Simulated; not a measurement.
Consider the substitution at a C–C bond: `OC(O)(F)CF` + `N=CF` → `F/C=N\CF` + `OC(O)F`.

Computed with an electronic-structure code on PBE0-D4/def2-TZVP structures; ΔE is electronic, products minus reactants. CCSD(T)/CBS is the MP2 limit (def2-TZVPP, def2-QZVPP) plus CCSD(T) − MP2 in def2-TZVPP, frozen cores. This one scheme is used for every species. One conformer a species, not always the lowest.

```json
{"species": "`OC(O)(F)CF`", "CCSD(T)/def2-TZVPP energy (Eh)": "-428.23341"}
{"species": "`N=CF`", "CCSD(T)/def2-TZVPP energy (Eh)": "-193.62725"}
{"species": "`F/C=N\\CF`", "CCSD(T)/def2-TZVPP energy (Eh)": "-331.99453"}
{"species": "`OC(O)F`", "CCSD(T)/def2-TZVPP energy (Eh)": "-289.85235"}
```

Problem. Work out ΔE.

Solution. ΔE = (-331.99453) + (-289.85235) − (-428.23341) − (-193.62725) = 0.01378 Eh = +8.6 kcal/mol. CCSD(T)/CBS gives +9.3 kcal/mol.

Largest T1 diagnostic among the species: 0.013.

Leaving LDA and LC-ωPBE aside and taking each functional with its dispersion term where it has one, the values, not all of them listed here, spread over 3.4 kcal/mol, from BLYP-D4 to ωB97M-V. LDA lies +1.1 kcal/mol from PBE without D4. From PBE to PBE0 (25 % exact exchange), in def2-TZVPP and without D4, ΔE moves by +1.3 kcal/mol.

Wall-clock times of runs on species here (5 to 10 atoms): PBE0-D4/def2-TZVPP single point (4 runs), 0.75 to 2.1 s each on 2 to 4 threads; CCSD(T)/def2-QZVPP single point, 5.7 min on 2 threads. They ran on various AMD EPYC and Arm Neoverse processors. The hosts were shared, so the times are rough. The program was a development build.
